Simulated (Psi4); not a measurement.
# CO2 (carbon dioxide) at B3LYP/may-cc-pVTZ (sweep point 7)

What is the vertical singlet–triplet gap of CO2 (carbon dioxide) at B3LYP/may-cc-pVTZ (sweep point 7)? 

The results are computed with Psi4 1.11.

### 1 The molecule

The species is CO2 (3 atoms), meant as a singlet with charge 0. SMILES: `O=C=O`. Geometry: relaxed at GFN2-xTB.

Bond lengths: O1–C2 1.144 Å, C2–O3 1.144 Å. Angles: O1–C2–O3 180.0°.

### 2 A single-point energy at B3LYP/may-cc-pVTZ (sweep point 7)

The input, input.dat:

```
memory 1600 mb

molecule mol {
  O      0.367370    -1.079490     0.087210
  C      0.000170     0.000090     0.000100
  O     -0.367540     1.079400    -0.087300
  symmetry c1
}

set {
  basis may-cc-pVTZ
  reference rks
  puream true
  scf_type pk
  dft_radial_points 99
  dft_spherical_points 590
}

E, wfn = energy("b3lyp", return_wfn=True)
```

Started as:

```bash
$ psi4 input.dat output.dat -n 1
```

output.dat:

```text
[...]
  Running in c1 symmetry.
[...]
  Nuclear repulsion =   59.228958234147981
[...]
  Multiplicity = 1
[...]
  Nalpha       = 11
  Nbeta        = 11
[...]
    Number of basis functions: 102
[...]
   @RKS iter   1:  -188.50640023400763   -2.71147e-01   6.91278e-03 DIIS/ADIIS
[...]
   @RKS iter   8:  -188.66156215308496   -3.16230e-08   2.94635e-08 DIIS
[...]
    Orbital Energies [Eh]
    ---------------------
    Doubly Occupied:
       1A    -19.215341     2A    -19.215297     3A    -10.363575
       4A     -1.180638     5A     -1.141446     6A     -0.571125
       7A     -0.534195     8A     -0.534195     9A     -0.532457
      10A     -0.385016    11A     -0.385016
[...]
  @RKS Final Energy:  -188.66156215308496
   => Energetics <=
    Nuclear Repulsion Energy =             59.2289582341479814
    One-Electron Energy =                -374.5400349110538514
    Two-Electron Energy =                 144.9192882955713060
    DFT Exchange-Correlation Energy =     -18.2697737717503941
    Empirical Dispersion Energy =           0.0000000000000000
    VV10 Nonlocal Energy =                  0.0000000000000000
    Total Energy =                       -188.6615621530849580
[...]
 Multipole Moments:
 ------------------------------------------------------------------------------------
     Multipole            Electronic (a.u.)      Nuclear  (a.u.)        Total (a.u.)
 ------------------------------------------------------------------------------------
 L = 1.  Multiply by 2.5417464519 to convert [e a0] to [Debye]
 Dipole X            :          0.0002586           -0.0000008            0.0002578
 Dipole Y            :          0.0002613           -0.0000004            0.0002609
 Dipole Z            :          0.0000000           -0.0000000            0.0000000
 Magnitude           :                                                    0.0003668
[...]
```

Wall time 8.4 s (1 thread of Intel Xeon 6975P-C (Granite Rapids), shared host); peak memory 0.67 GiB.

### 3 The triplet, same level

The input, calc.inp:

```
memory 1600 mb

molecule geom {
  0 3
  O      0.367370    -1.079490     0.087210
  C      0.000170     0.000090     0.000100
  O     -0.367540     1.079400    -0.087300
  symmetry c1
}

set globals {
  basis may-cc-pVTZ
  reference uks
  puream true
  scf_type pk
  dft_radial_points 99
  dft_spherical_points 590
  maxiter 150
}

energy('b3lyp')
```

Started as:

```bash
$ psi4 -n 1 calc.inp calc.out
```

calc.out:

```text
[...]
  Running in c1 symmetry.
[...]
  Nuclear repulsion =   59.228958234147981
[...]
  Multiplicity = 3
[...]
  Nalpha       = 12
  Nbeta        = 10
[...]
    Number of basis functions: 102
[...]
   @UKS iter   1:  -188.26305244096665   -2.77988e-02   5.13072e-03 ADIIS/DIIS
[...]
   @UKS iter   9:  -188.35960457908723   -2.78378e-08   7.30682e-07 DIIS
[...]
   @S^2 Observed:                2.005158691E+00
[...]
    Orbital Energies [Eh]
    ---------------------
    Alpha Occupied:
       1A    -19.250320     2A    -19.250277     3A    -10.281147
       4A     -1.203337     5A     -1.168679     6A     -0.598167
       7A     -0.583033     8A     -0.556533     9A     -0.540473
      10A     -0.467816    11A     -0.413309    12A     -0.080692
    Alpha Virtual:
      13A     -0.023660    14A      0.027601    15A      0.033425
      16A      0.040862    17A      0.047111    18A      0.101583
      19A      0.132908    20A      0.132942    21A      0.150449
      22A      0.174254    23A      0.179633    24A      0.180450
      25A      0.216877    26A      0.300977    27A      0.424517
[...]
  @UKS Final Energy:  -188.35960457908723
   => Energetics <=
    Nuclear Repulsion Energy =             59.2289582341479814
    One-Electron Energy =                -374.1539360143427757
    Two-Electron Energy =                 144.8585355634826897
    DFT Exchange-Correlation Energy =     -18.2931623623751065
    Empirical Dispersion Energy =           0.0000000000000000
    VV10 Nonlocal Energy =                  0.0000000000000000
    Total Energy =                       -188.3596045790872324
[...]
 Multipole Moments:
 ------------------------------------------------------------------------------------
     Multipole            Electronic (a.u.)      Nuclear  (a.u.)        Total (a.u.)
 ------------------------------------------------------------------------------------
 L = 1.  Multiply by 2.5417464519 to convert [e a0] to [Debye]
 Dipole X            :         -0.0110922           -0.0000008           -0.0110929
 Dipole Y            :         -0.0038431           -0.0000004           -0.0038435
 Dipole Z            :         -0.0000000           -0.0000000           -0.0000000
 Magnitude           :                                                    0.0117399
[...]
```

Wall time 9.3 s (1 thread of Intel Xeon 6975P-C (Granite Rapids), shared host); peak memory 0.66 GiB.

### 4 Results

At B3LYP/may-cc-pVTZ (sweep point 7):

| quantity | value |
| --- | --- |
| singlet: total energy | -188.66156 Eh |
| singlet: dipole moment | 0.00 D |
| singlet: HOMO energy | -10.48 eV |
| singlet: LUMO energy | -0.49 eV |
| singlet: HOMO–LUMO gap | 9.99 eV |
| triplet: total energy | -188.35960 Eh |
| triplet: dipole moment | 0.03 D |
| triplet: HOMO energy (highest over α and β) | -2.20 eV |
| triplet: ⟨S²⟩ | 2.005 |
| vertical energy of the triplet above the singlet | 8.217 eV |

In words: At this shape the triplet lies 8.22 eV (189 kcal/mol) above the singlet.
